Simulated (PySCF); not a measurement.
## Oscillator strengths, rates and cross-sections

Methylisothiocyanate, C2H3NS.
SMILES: `CN=C=S`

Method used: TDDFT B3LYP/def2-SVPD, vertical, gas phase, core orbitals frozen in the response in PySCF. Isolated species at its GFN2-xTB geometry, gas phase.

Computed singlets with f of 0.002 or more:

```tsv
state	ν̃ (cm⁻¹)	f
S2	41640	0.0071
S4	51330	0.029
S5	51690	0.113
S6	56150	0.022
S7	57590	0.021
S8	59910	0.886
```

Problem. Give A, τ, |μ| and ∫σ dE for each state.

Solution. A / s⁻¹ = 0.6670 f (ν̃ / cm⁻¹)² and τ = 1/A in vacuum; |μ| follows from f = (2/3) ΔE |μ|² (atomic units, 1 au = 2.5417 D); ∫σ dE = 109.76 f Mb·eV.

| state | A (s⁻¹) | τ | \|μ\| (D) | ∫σ dE (Mb·eV) |
| --- | --- | --- | --- | --- |
| S2 | 8.2×10⁶ | 120 ns | 0.60 | 0.78 |
| S4 | 5.1×10⁷ | 20 ns | 1.10 | 3.2 |
| S5 | 2.0×10⁸ | 5 ns | 2.16 | 12 |
| S6 | 4.6×10⁷ | 22 ns | 0.91 | 2.4 |
| S7 | 4.7×10⁷ | 21 ns | 0.89 | 2.3 |
| S8 | 2.1×10⁹ | 470 ps | 5.61 | 97 |

The rates are for emission to S0 at the absorption energy, with no other channel.

Problem. Suppose S2 emitted 0.3 eV lower with the same transition dipole. How would A change?

Solution. At fixed |μ|, A goes as the cube of the energy: (4.86/5.16)³ = 0.84, which makes τ about 150 ns.

Problem. Which computed singlets stay under f = 0.002?

Solution. S1 (4.68 eV, f 0.0011) and S3 (5.53 eV, f 0.0004).

Problem. By what factor does the largest A in the list exceed the smallest?

Solution. S8 has 260 times the rate of S2.

The TDDFT B3LYP/def2-SVPD run behind this (7 atoms in its input) took 9 s of wall time on one thread (processor not recorded).
